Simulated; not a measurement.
# Redistribution: C2H4S + SiH3(CH3) → C2H6Si + CH4S

Species: C2H4S `C=CS`, singlet; SiH3(CH3) (methylsilane), singlet; C2H6Si (vinylsilane) `C=C[SiH3]`, singlet; CH4S (methanethiol) `CS`, singlet. The partners trade SH for SiH3; both sit on C, so the bond types are kept.

Shapes, held fixed at every level: PBE0-D4/def2-TZVP. Flexible molecules stand in one conformer, not always the lowest. Programs: an electronic-structure code. Electronic energies: no zero-point or thermal term.

| level | kind | ΔE (kJ/mol) | less CCSD(T)/CBS estimate | core time (sum over the molecules) |
| --- | --- | --- | --- | --- |
| HF/def2-TZVPP | Hartree–Fock | +6.4 | -7.9 | – |
| B3LYP-D4/def2-TZVPP | global hybrid | +17.5 | +3.2 | 15 s |
| PBE0-D4/def2-TZVPP | global hybrid | +19.7 | +5.4 | 11 s |
| wB97M-V/def2-TZVPP | range-separated hybrid | +16.0 | +1.7 | 37 s |
| wB97X-V/def2-TZVPP | range-separated hybrid | +15.3 | +1.0 | 29 s |
| CCSD(T)/def2-TZVPP | coupled cluster or CI | +14.4 | +0.1 | 83 s |
| CCSD(T)/CBS estimate | coupled cluster or CI | +14.3 | 0.0 | 2.2 min |

The highest level, CCSD(T)/CBS estimate, gives ΔE = +14.3 kJ/mol; the levels span +6.4 to +19.7. The column of differences is taken from that level and isn't an error. No measured value is set beside it here. The CBS estimate extrapolates MP2 from def2-TZVPP and def2-QZVPP and adds CCSD(T) − MP2 in the triple-zeta set, cores frozen. Core time is wall time times threads, on shared x86 and Arm servers, and rough.

Timing: 23 of the runs behind this (inputs of 6 to 9 atoms) took 0.35 to 65 s of wall time each (median 2.6 s), on 2 to 4 threads of various AMD EPYC, Arm Neoverse and Intel Xeon processors (where recorded). Of these: PBE0-D4/def2-TZVPP single point (4 runs), 0.35 to 1.9 s each; PBE0-D4/def2-TZVP vibrational analysis (3 runs), 7.5 to 65 s each. This isn't a like-for-like benchmark. Some hosts were shared, and the program was a development build.
